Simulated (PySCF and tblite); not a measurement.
Values are calculated unless marked as measured or tabulated.
2 diastereomers of C₄H₈F₂, numbered alike:

| isomer | SMILES | descriptors (one enantiomer) |
| --- | --- | --- |
| A | [CH3:1][C@@H:2]([F:3])[C@H:4]([CH3:5])[F:6] | 2R, 4S |
| B | [CH3:1][C@H:2]([F:3])[C@H:4]([CH3:5])[F:6] | 2S, 4S |

Each isomer is a Boltzmann average at 298.15 K over at most 5 conformers: PBE0-D3(BJ)/def2-SVP geometries, energies PBE0/def2-TZVP (D3(BJ) added where defined), GFN2-xTB thermal terms. Programs: PySCF with density fitting and tblite.

Equilibrium rotational constants and dipole components of each isomer's leading conformer, in random order:

| set | A (MHz) | B (MHz) | C (MHz) | abs μa | abs μb | abs μc (D) |
| --- | --- | --- | --- | --- | --- | --- |
| P | 4596 | 3052 | 1977 | 0.00 | 0.00 | 0.00 |
| Q | 4712 | 2968 | 2279 | 0.01 | 0.00 | 2.35 |

Match sets and isomers.

P is A (Ci), Q is B (C2).

The whole study took 8.2 min on 1 thread of Intel Xeon Platinum 8124M @ 3.00GHz (shared host) (rough), peak memory 0.96 GiB, launched as `OMP_NUM_THREADS=1 python ens_run.py task.json out`.
